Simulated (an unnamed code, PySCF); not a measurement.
System: N-silylmethanamine, CH7NSi, charge 0, multiplicity 1. SMILES: CN[SiH3]
Geometry: optimised at B3LYP-D3(BJ)/def2-TZVP (unnamed code).

Wanted: enthalpy of formation at 298 K, in kcal/mol. Terms: no spin-orbit coupling; non-relativistic; no dispersion term unless named; valence correlation only; UHF or UKS for open shells. CBS(X,Y): correlation extrapolated as X^-3; Hartree-Fock from the larger set. First-principles rows: single points at B3LYP-D3(BJ) geometries (unnamed code), with unscaled harmonic terms from B3LYP/6-31G* (unnamed code) at its own minima, enthalpies of formation by atomisation with measured atoms.

```csv
species,coefficient,"E at BP86/def2-SVP (PySCF), Eh","E at wB97X-V/def2-TZVPD (unnamed code), Eh","H(298 K) - E, kcal/mol"
CN[SiH3],+1,-386.42219,-386.53948,53.89
C atom,-1,-37.80175,-37.84665,-
H atom,-7,-0.49913,-0.50049,-
N atom,-1,-54.52739,-54.58636,-
Si atom,-1,-289.29781,-289.31750,-
```

The atoms take no thermal term, since their enthalpies of formation at 0 K are used: the result is the sum of coefficient times E, plus the molecule's thermal term, plus number times (enthalpy of formation minus H(298) - H(0)) over the atoms. Measured values of the atoms (G2/97 table in ASE), kcal/mol:

| atom | number | enthalpy of formation of the gas at 0 K | H(298) - H(0) of the element's standard state |
|---|---|---|---|
| C | 1 | 169.98 | 0.25 |
| H | 7 | 51.63 | 1.01 |
| N | 1 | 112.53 | 1.04 |
| Si | 1 | 106.60 | 0.76 |

Coupled cluster (unnamed code) is a level with limits of its own, used here on species with T1 under 0.025 (0.045 for open shells) and stable references: CCSD(T)/CBS(aug-cc-pV(T+d)Z,aug-cc-pV(Q+d)Z). Value to compare with, CCSD(T)/CBS(aug-cc-pV(T+d)Z,aug-cc-pV(Q+d)Z) (unnamed code): -7.7 kcal/mol. 1 Eh = 627.5095 kcal/mol.

Compute it at each level from the table, and compare with CCSD(T)/CBS(aug-cc-pV(T+d)Z,aug-cc-pV(Q+d)Z) (unnamed code).


- BP86/def2-SVP: the sum of coefficient times E is -1.30133 Eh, or -816.60 kcal/mol; the thermal terms add 53.89; the atoms' measured terms add 741.40. Result: -21.3 kcal/mol. Its difference against CCSD(T)/CBS(aug-cc-pV(T+d)Z,aug-cc-pV(Q+d)Z) (unnamed code) is -13.6 kcal/mol.
- wB97X-V/def2-TZVPD: the sum of coefficient times E is -1.28554 Eh, or -806.69 kcal/mol; the thermal terms add 53.89; the atoms' measured terms add 741.40. Result: -11.4 kcal/mol. Its difference against CCSD(T)/CBS(aug-cc-pV(T+d)Z,aug-cc-pV(Q+d)Z) (unnamed code) is -3.7 kcal/mol.
